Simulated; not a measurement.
Results of r²SCAN+rVV10 (plane waves, PAW) for rock-salt DyN.

From the output:

```
Crystal: 2 atoms, lattice volume = 28.233 Å³
Basis set: ecut = 560 eV, 869 PW (Γ), exchange–correlation on 81×81×81 points (27 copies of the dense FFT grid, shifted against one another)
Bands: 19, of which v1, the nominal top of the filled ones, is band 13 counted from 1 (12 counted from 0)
Symmetry: 48 space group operations
Space group: Fm-3m (ITA 225), of the structure as read, at distance tolerance 3.0e-5 Å
k-points: 72 of 1728
Initial density: superposition of atomic densities (chi_scale 0.1, normalization cell, long waves kept (reshape's long-wave potential 0.00 eV rms))
Functional: x = r2scan, c = r2scan + rvv10(b = 11.95, C = 0.0093); τ floored in thin density (d = 2e-4 eV/Å³)
spin=Collinear: Kerker preconditioning applied to the charge; magnetization (m = ρ↑ − ρ↓) channel mixes plain (no charge-response kernel on spin).
SCF 1 converged in 29 iterations: F = -11003.672950 eV  dr2 = 1.21e-11
Crystal: 2 atoms, lattice volume = 28.233 Å³
Symmetry: 16 space group operations
k-points: 163 of 1728
Initial density: read from a saved state, or passed on in memory by an earlier SCF of this step, an earlier step, the calling program or the single point that …
spin=Collinear: Kerker preconditioning applied to the charge; magnetization (m = ρ↑ − ρ↓) channel mixes plain (no charge-response kernel on spin).
  ...
SCF 3 converged in 2 iterations: F = -11003.989394 eV  dr2 = 9.77e-13
Crystal: 2 atoms, lattice volume = 28.233 Å³
Symmetry: 4 space group operations
k-points: 476 of 1728
SCF 4 converged in 9 iterations: F = -11004.012278 eV  dr2 = 2.04e-11
Crystal: 2 atoms, lattice volume = 28.233 Å³
spin=Collinear: Kerker preconditioning applied to the charge; magnetization (m = ρ↑ − ρ↓) channel mixes plain (no charge-response kernel on spin).
SCF 5 converged in 2 iterations: F = -11004.012278 eV  dr2 = 3.96e-12
Crystal: 2 atoms, lattice volume = 28.233 Å³
Symmetry: 2 space group operations
k-points: 868 of 1728
spin=Collinear: Kerker preconditioning applied to the charge; magnetization (m = ρ↑ − ρ↓) channel mixes plain (no charge-response kernel on spin).
Crystal: 2 atoms, lattice volume = 28.233 Å³
Symmetry: 12 space group operations
k-points: 189 of 1728
spin=Collinear: Kerker preconditioning applied to the charge; magnetization (m = ρ↑ − ρ↓) channel mixes plain (no charge-response kernel on spin).
SCF converged after 2 iterations
Magnetization: 5.0104 μB (15.0052 up, 9.9948 down)
Free energy (F): -11004.012278 eV
Internal energy: -11004.012228 eV  (E = F + TS)
E sigma→0 (E₀):  -11004.012253 eV
Fermi energy:    15.806934 eV
--- Forces (eV/Å), atoms counted from 1 ---
  atom   1  Dy     0.00000000     0.00000000     0.00000000
  atom   2  N      0.00000000     0.00000000     0.00000000
--- Stress (GPa, compression-positive) ---
        3.561105      -0.832290       0.832290
       -0.832299       3.561076      -0.832278
        0.832299      -0.832278       3.561076
  P = ⅓ Tr σ = 3.5611 GPa (35.611 kbar)
```

### Question
Write an input file that could have produced this run (the log leaves some choices open).

### Answer
One answer among several that fit: 
Input:
```yaml
crystal:
  lattice:
    - [0.0, 2.4168095164, 2.4168095164]
    - [2.4168095164, 0.0, 2.4168095164]
    - [2.4168095164, 2.4168095164, 0.0]
  atoms:
    - { symbol: Dy, position: [0.0, 0.0, 0.0], spin: 5.0 }
    - { symbol: N, position: [0.5, 0.5, 0.5], spin: 0.0 }
basis:
  ecutwfc: 560
  ecutrho_ratio: 4
  xc_grid: 3
kpoints:
  mp_grid: { grid: [12, 12, 12] }
hamiltonian:
  xc: r2scan
  dispersion: rvv10
  pseudopotentials: { kind: paw }
scf:
  occupations: { method: fermi_dirac, width: 0.01 }
  convergence: { dr2_threshold: 0.0000000002 }
output:
  forces: true
  stress: true
  eigenvalues: true
magnetization:
  spin_polarized: true
```

The cell is one volume of an energy–volume scan, off the minimum.

The atoms stay in the cubic rock-salt structure, but the electrons settle in a lower state of broken symmetry (12 operations instead of 48). Hence the shear stresses.

The PAW data were made under PBE.

The run is spin-polarised with parallel starting moments, which need not be the measured order.

Note: the magnetic order was assumed, not searched for or taken from measurement. Note: the 4f shell is treated without U or exact exchange, so its levels and filling can be wrong.

Cost on a shared machine: very roughly 16 core-minutes.
